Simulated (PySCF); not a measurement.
Spectrum to structure. Computed with PySCF, TDDFT CAM-B3LYP/def2-SVPD, vertical, gas phase, core orbitals frozen in the response. Geometries: PBE0-D3(BJ)/def2-SVP, one conformer each.

```tsv
state	λ (nm)	f
S1	266.7	0.0001
S2	208.6	0.026
S3	197.5	0.0080
S4	188.7	0.046
S5	174.2	0.035
S6	170.7	0.0006
```

**Question.** Which structure fits? All have the formula C5H10S.
A. `CCC1CSC1`
B. `CCSC1CC1`
C. `CCCC(C)=S`
D. `C=CSCCC`

**Answer.** A. Its S1 lies at 4.65 eV; the nearest of the others has S1 at 5.62 eV. S1 is HOMO→LUMO (81%), HOMO→LUMO+7 (9%). Löwdin shares by element: HOMO sulfur 70%, carbon 19% or more; LUMO sulfur 57%, carbon 20% or more (atoms not listed hold the other 23%). At the same level the other candidates give, for their lowest levels:
- `C=CSCCC`: 221 nm (f 0.051); 215 nm (f 0.182); 206 nm (f 0.005); 194 nm (f 0.021); 182 nm (f 0.021); HOMO -7.46, LUMO 1.15 eV
- `CCCC(C)=S`: 487 nm (f 0.000); 217 nm (f 0.287); 203 nm (f 0.082); 196 nm (f 0.004); 188 nm (f 0.006); HOMO -7.62, LUMO -0.82 eV
- `CCSC1CC1`: 220 nm (f 0.002); 194 nm (f 0.051); 190 nm (f 0.012); 186 nm (f 0.025); 170 nm (f 0.004); HOMO -7.67, LUMO 1.30 eV

Conformer computed: `[CH3:1][CH2:2][CH:3]1[CH2:4][S:5][CH2:6]1`: C1–C2–C3–C4 -177°.

Time and hardware: 4 timed runs behind this (TDDFT CAM-B3LYP/def2-SVPD; inputs of 16 atoms) took 35 to 94 s of wall time each, on one thread of Intel Xeon Platinum 8559C (where recorded). Some hosts were shared, so the times are rough.
